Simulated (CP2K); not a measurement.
**Two attempts at C2H6O2S (SMILES CC[SH](=O)=O)**

Aim: energy and forces of C2H6O2S at GFN1-xTB.

The results are computed with CP2K 2026.2.

3 further runs of the same task are left out: 3 set aside as unsound or not needed.

### 1 Starting point

C2H6O2S: 11 atoms, total charge 0, spin state singlet. As SMILES, `CC[SH](=O)=O`. The coordinates come from a GFN2-xTB relaxation. This is one conformer, not always the lowest.

Bond lengths: C1–C2 1.508 Å, C2–S3 1.807 Å, S3–O4 1.431 Å, S3–O5 1.432 Å, C1–H6 1.087 Å, C1–H7 1.088 Å, C1–H8 1.087 Å, C2–H9 1.086 Å, C2–H10 1.087 Å, S3–H11 1.408 Å. Some angles: C1–C2–S3 106.5°, C2–S3–O4 110.3°, C2–S3–O5 111.3°, O4–S3–O5 119.2°, C1–C2–H9 113.6°, C1–C2–H10 112.7°, S3–C2–H9 106.6°, S3–C2–H10 106.8°, C2–C1–H6 111.5°, C2–C1–H7 110.2°.

### 2 First attempt

File calc.inp:

```
&FORCE_EVAL
   METHOD Quickstep
   &DFT
      &QS
         METHOD GFN2
         EPS_DEFAULT 1.0E-10
         &SE
            &COULOMB
               CUTOFF [angstrom] 50
               RC_RANGE [angstrom] 0
            &END COULOMB
            &EXCHANGE
               CUTOFF [angstrom] 50
               RC_RANGE [angstrom] 0
            &END EXCHANGE
         &END SE
      &END QS
      &POISSON
         PERIODIC NONE
         POISSON_SOLVER ANALYTIC
      &END POISSON
      &SCF
         SCF_GUESS ATOMIC
         EPS_SCF 1.0E-07
         MAX_SCF 80
         ADDED_MOS 2
         &DIAGONALIZATION
            ALGORITHM STANDARD
         &END DIAGONALIZATION
         &MIXING
            METHOD DIRECT_P_MIXING
            ALPHA 0.4
         &END MIXING
      &END SCF
      &PRINT
         &MOMENTS
            PERIODIC F
            REFERENCE COM
            MAX_MOMENT 1
         &END MOMENTS
         &MO ON
            ENERGIES T
            OCCUPATION_NUMBERS T
            NDIGITS 6
            &EACH
               QS_SCF 0
            &END EACH
            ADD_LAST NUMERIC
         &END MO
         &HIRSHFELD OFF
         &END HIRSHFELD
      &END PRINT
   &END DFT
   &SUBSYS
      &CELL
         ABC 14.9 15 16.2
         PERIODIC NONE
      &END CELL
      &COORD
         C     -0.519490    -0.513560     1.097320
         C      0.328580     0.540640     0.431800
         S      0.258210     0.210080    -1.343730
         O     -1.099120     0.215000    -1.796700
         O      1.235660     0.977070    -2.054860
         H     -0.557100    -0.372670     2.174830
         H     -0.116940    -1.503660     0.891970
         H     -1.530450    -0.464810     0.699990
         H      1.376420     0.498570     0.714050
         H     -0.057990     1.545300     0.580490
         H      0.682230    -1.131950    -1.395160
      &END COORD
      &TOPOLOGY
         &CENTER_COORDINATES
         &END CENTER_COORDINATES
      &END TOPOLOGY
   &END SUBSYS
   &PRINT
      &FORCES ON
      &END FORCES
   &END PRINT
&END FORCE_EVAL

&GLOBAL
   PROJECT calc
   RUN_TYPE ENERGY_FORCE
   PRINT_LEVEL MEDIUM
&END GLOBAL
```

Started as:

```
OMP_NUM_THREADS=1 cp2k.psmp calc.inp > calc.out
```

Log:

```text
*******************************************************************************
 *   ___                                                                       *
 *  /   \                                                                      *
 * [ABORT]                                                                     *
 *  \___/                   invalid value for enumeration:GFN2                 *
 *    |                                                                        *
 *  O/|                                                                        *
 * /| |                                                                        *
 * / \                                     input/input_enumeration_types.F:215 *
 *******************************************************************************

 ===== Routine Calling Stack =====

            6 val_create_parsing
            5 section_vals_parse
            4 section_vals_parse
            3 section_vals_parse
            2 section_vals_parse
            1 read_input

Program received signal SIGABRT: Process abort signal.
```

Wall time 0.18 s (1 thread of Arm Neoverse V2, shared host).

### 3 Reading the log

The input was rejected.

The log says `\___/                   invalid value for enumeration:GFN2`. The cause is that the keyword for the method is given a word that it doesn't take.

### 4 Try two

File molecule.xyz:

```xyz
11

C     -0.519490    -0.513560     1.097320
C      0.328580     0.540640     0.431800
S      0.258210     0.210080    -1.343730
O     -1.099120     0.215000    -1.796700
O      1.235660     0.977070    -2.054860
H     -0.557100    -0.372670     2.174830
H     -0.116940    -1.503660     0.891970
H     -1.530450    -0.464810     0.699990
H      1.376420     0.498570     0.714050
H     -0.057990     1.545300     0.580490
H      0.682230    -1.131950    -1.395160
```

File job.inp:

```
&GLOBAL
  PROJECT job
  RUN_TYPE ENERGY_FORCE
  PRINT_LEVEL MEDIUM
&END GLOBAL
&FORCE_EVAL
  METHOD QUICKSTEP
  &DFT
    &QS
      METHOD XTB
      EPS_DEFAULT 1.0E-10
      &XTB
        GFN_TYPE 1
        CHECK_ATOMIC_CHARGES F
      &END XTB
    &END QS
    &POISSON
      PERIODIC NONE
      POISSON_SOLVER ANALYTIC
    &END POISSON
    &SCF
      SCF_GUESS ATOMIC
      EPS_SCF 1.0E-07
      MAX_SCF 40
      &OT
        MINIMIZER DIIS
        PRECONDITIONER FULL_ALL
      &END OT
      &OUTER_SCF
        EPS_SCF 1.0E-07
        MAX_SCF 8
      &END OUTER_SCF
    &END SCF
    &PRINT
      &MOMENTS
        PERIODIC F
        REFERENCE COM
        MAX_MOMENT 1
      &END MOMENTS
      &MO_CUBES
        NLUMO 1
        NHOMO -1
        WRITE_CUBE F
      &END MO_CUBES
      &HIRSHFELD OFF
      &END HIRSHFELD
    &END PRINT
  &END DFT
  &SUBSYS
    &CELL
      ABC 18.9 19 20.2
      PERIODIC NONE
    &END CELL
    &TOPOLOGY
      COORD_FILE_NAME molecule.xyz
      COORD_FILE_FORMAT XYZ
      &CENTER_COORDINATES
      &END CENTER_COORDINATES
    &END TOPOLOGY
  &END SUBSYS
  &PRINT
    &FORCES ON
    &END FORCES
  &END PRINT
&END FORCE_EVAL
```

Started as:

```
OMP_NUM_THREADS=1 cp2k.psmp -i job.inp > job.out 2>&1
```

Log:

```text
CP2K| version string:                                       CP2K version 2026.2
[...]
 GLOBAL| Method name                                                        CP2K
[...]
 GLOBAL| Run type                                                   ENERGY_FORCE
[...]
                             - Atoms:                                         11
[...]
                             - Spherical basis functions:                     37
[...]
 Number of electrons:                                                         32
[...]
     1 OT DIIS     0.15E+00    0.0     0.30206933       -19.8103774471 -1.98E+01
[...]
    12 OT DIIS     0.15E+00    0.0     0.00000007       -20.4670346277 -4.74E-12
  *** SCF run converged in    12 steps ***
[...]
 TB_DIPOLE| Moment [Debye]          0.78678629      -2.16177257       4.35163525
 TB_DIPOLE| Derivative [a.u.]       0.00000000       0.00000000       0.00000000
[...]
 ENERGY| Total FORCE_EVAL ( QS ) energy [hartree]            -20.467034627706823
 FORCES| Atomic forces [hartree/bohr]
 FORCES|   Atom     x               y               z               |f|
 FORCES|      1 -1.85605675E-03 -1.96060625E-03  1.23205543E-03   2.96763948E-03
 FORCES|      2 -1.62732881E-03  1.31697715E-03 -8.54924965E-03   8.80183490E-03
 FORCES|      3  1.54833309E-02 -3.26890189E-02  9.10188378E-03   3.72981203E-02
 FORCES|      4 -1.47154690E-02  9.10651938E-04 -6.00788670E-04   1.47558552E-02
 FORCES|      5  9.82139147E-03  8.37506633E-03 -3.03252561E-03   1.32588717E-02
 FORCES|      6  8.84326977E-04  1.61297115E-03  1.26812732E-03   2.23424641E-03
 FORCES|      7  6.19330105E-04 -1.85274132E-03  3.56131648E-04   1.98571144E-03
 FORCES|      8 -2.20022240E-03 -2.22559167E-04  4.29171261E-04   2.25270929E-03
 FORCES|      9  1.74330276E-03 -3.68645576E-04  4.41875195E-04   1.83582618E-03
 FORCES|     10 -8.92333309E-04  1.69315493E-03  9.69544221E-05   1.91635918E-03
 FORCES|     11 -7.26027190E-03  2.31847497E-02 -7.43635117E-04   2.43063193E-02
 FORCES| Sum     6.50521303E-17  1.83880688E-16  6.04984812E-17
 FORCES| Total atomic force                                       2.04215458E-16
[...]
```

Wall time 0.64 s (1 thread of Arm Neoverse V2, shared host).

### 5 Summary of results

At GFN1-xTB:

```
                                 quantity         value
                             total energy  -20.46703 Eh
dipole moment (from atomic charges alone)        4.92 D
                              HOMO energy     -13.14 eV
                        dispersion energy  -9.94 kJ/mol
                 largest force on an atom    1.918 eV/Å
```

**Reading.** The dipole comes from point charges on the atoms alone, without atomic dipoles, so it is partial. The largest force is 1.92 eV/Å: the shape isn't a stationary point for this species at this level.
